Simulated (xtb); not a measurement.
Input for xtb (ethylamine with an extra electron, set as a quartet: an excited state, as the lowest state is a doublet, and the free molecule doesn't bind the electron in reality):
```
$ xtb mol.xyz --gfn 0 --chrg -1 --uhf 3 --json

# file mol.xyz
10

C      1.04930000     0.47290000    -0.01710000
C     -0.08340000    -0.53590000    -0.15270000
N     -1.36590000     0.14560000    -0.05470000
H      2.01030000    -0.01720000    -0.14770000
H      0.93970000     1.24960000    -0.76830000
H      1.02580000     0.93820000     0.96610000
H      0.04450000    -1.33070000     0.60370000
H     -0.04180000    -1.00560000    -1.13970000
H     -2.12890000    -0.51750000    -0.13890000
H     -1.44980000     0.60060000     0.84920000
```

Q: What does this run give for the partial charges in atom order, total energy?

A: 
```yaml
partial_charges_in_atom_order: C1 -0.36, C2 0.35, N3 -1.28, H4 -0.05, H5 0.02, H6 0.00, H7 -0.13, H8 -0.09, H9 0.26, H10 0.28
total_energy: -12.0319 Eh
```
